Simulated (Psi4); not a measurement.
The Psi4 input:
```
memory 2 GB

molecule {
0 1
N    -0.00000000   -0.00000000   -1.17224503
N    -0.00000000   -0.00000000   -0.06654726
O     0.00000000    0.00000000    1.08394325
}

set {
  basis sto-3g
}

energy('tpss')
print_variables()
```

Question: What does this run give for the dipole moment, total energy, nuclear repulsion energy, number of basis functions?

Answer: 
```json
{
 "dipole_moment": "0.75 D",
 "total_energy": "-182.176538 Ha",
 "nuclear_repulsion_energy": "62.3431 Eh",
 "number_of_basis_functions": "15"
}
```
